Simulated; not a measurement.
Born–Oppenheimer molecular dynamics of C3H3N2 + H2O (11 atoms, charge -1, multiplicity 1). It starts from a relaxed structure.

These are results of RHF/STO-3G, not measurements.

```json
{
  "ensemble": "NVT, Langevin thermostat",
  "time step": "0.5 fs",
  "steps asked": "250",
  "set temperature": "1000 K",
  "friction": "0.001 /fs",
  "seed": "286711"
}
```

First frame:

```xyz
11
Properties=species:S:1:pos:R:3
O 0.137 0.563 -2.956
H -0.829 0.661 -3.160
C -1.108 -0.368 0.547
C -0.098 0.003 -0.308
N 0.976 0.070 0.608
C 0.549 -0.253 1.899
N -0.730 -0.530 1.906
H -2.140 -0.545 0.291
H 0.084 0.342 -1.956
H 1.940 0.318 0.381
H 1.218 -0.262 2.749
```

Problem. What does the run give?

Solution. All steps were run.

- steps done: 250
- time covered: 125 fs
- mean temperature over the second half: 684 K
- spread of the potential energy over the second half: 9.9 meV per atom
- mean potential energy of the second half above the start: 57.9 meV per atom

The mean temperature of the second half is 32 % below the set value. A run of 0.12 ps of so small a system gives no equilibrium averages. Limits of this set-up: minimal basis, an anion without diffuse functions, the dipole of an ion depends on the origin.

Problem. What happens to the structure?

Solution. The same pairs are bonded in the first frame and the last. Pairs count as bonded within 1.25 times the sum of covalent radii (0.12 Å more for H–H). The details hang on the random start.

Problem. How do temperature and energy run in time?

Solution. 
| time (fs) | T (K) | potential energy less start (eV) |
| --- | --- | --- |
| 0.0 | 909 | 0.000 |
| 6.0 | 451 | 0.647 |
| 12.0 | 469 | 0.598 |
| 18.0 | 652 | 0.364 |
| 24.0 | 507 | 0.585 |
| 30.0 | 575 | 0.458 |
| 36.0 | 598 | 0.439 |
| 42.0 | 481 | 0.683 |
| 48.0 | 575 | 0.703 |
| 54.0 | 763 | 0.415 |
| 60.0 | 655 | 0.591 |
| 66.0 | 594 | 0.690 |
| 72.0 | 764 | 0.521 |
| 78.0 | 707 | 0.648 |
| 84.0 | 616 | 0.770 |
| 90.0 | 857 | 0.363 |
| 96.0 | 695 | 0.625 |
| 102.0 | 459 | 0.880 |
| 108.0 | 784 | 0.533 |
| 114.0 | 678 | 0.717 |
| 120.0 | 621 | 0.766 |

Time of the run: 2.8 min on 1 CPU thread of a shared host.
